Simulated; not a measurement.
Input file for the program: R-CCSD(T)/def2-QZVPPD on H2O (SMILES O). Files ending in .json are basis or fitting sets from the Basis Set Exchange.

Input:
```yaml
crystal:
  periodic: [false, false, false]
  atoms:
    - {symbol: O, position_ang: [0.00022537, -0.21345303, 3.45195495]}
    - {symbol: H, position_ang: [0.16470646, 0.71532049, 3.21998386]}
    - {symbol: H, position_ang: [-0.87118363, -0.23942086, 3.86946610]}
basis:
  gaussian:
    orbitals: def2-QZVPPD.json
magnetization: {spin_polarized: false}
correlation: {method: ccsd_t, electrons: outside_noble_gas}
scf: {lower_state_search: off}
```

It printed:

```
WARN dft: RAYON_NUM_THREADS=1 ignored (pool sized by the plan → 1); use --threads N
Functional definition: HF
these checks for a lower state are left out or cut short: stability, starts, cluster_reference, orbital_swaps, neighbouring_geometries, increment
integrals: 0.24 GiB planned
775 factors; integrals over basis functions are off by at most 8.6e-4 eV
mean field: 0.19 GiB planned
mean field evaluation 1: about -2068.0048 eV, gradient 3.3e1 eV
mean field evaluation 2: about -2068.0048 eV, gradient 3.3e1 eV
mean field evaluation 4: about -2069.8528 eV, gradient 1.4e0 eV
mean field evaluation 8: about -2069.8607 eV, gradient 4.8e-5 eV
mean field -2069.86072712 eV, -76.0659787197 hartree, gradient 1.3e-6 eV, S^2 0.000000; 0 other end points of the search recorded, 0 dependent functions left out
1 core orbitals not correlated
reference -2069.86072712 eV, -76.0659787197 hartree; 4, 4 occupied and 127, 127 virtual orbitals, 775 factors
second order -7.72501590 eV of doubles, -0.00000000 eV of singles
coupled cluster: 0.58 GiB planned
cycle   1  -7.62669207 eV  change    9.8e-2 eV  update   4.7e-2
cycle   2  -7.76917385 eV  change   -1.4e-1 eV  update   1.3e-2
cycle   3  -7.80296155 eV  change   -3.4e-2 eV  update   5.9e-3
cycle   4  -7.79903496 eV  change    3.9e-3 eV  update   1.2e-3
cycle   5  -7.79892288 eV  change    1.1e-4 eV  update   4.9e-4
cycle   6  -7.79902875 eV  change   -1.1e-4 eV  update   1.2e-4
cycle   7  -7.79897670 eV  change    5.2e-5 eV  update   4.0e-5
cycle   8  -7.79896518 eV  change    1.2e-5 eV  update   1.1e-5
cycle   9  -7.79896434 eV  change    8.4e-7 eV  update   3.3e-6
perturbative correction -0.25333761 eV, -0.0093099856 hartree
Total energy: -2077.91302908 eV, -76.3618953586 hartree
Checks for a lower state left out: stability, starts, cluster_reference, orbital_swaps, neighbouring_geometries, increment
```

The run converged.

Cost: very roughly 4 core-seconds.
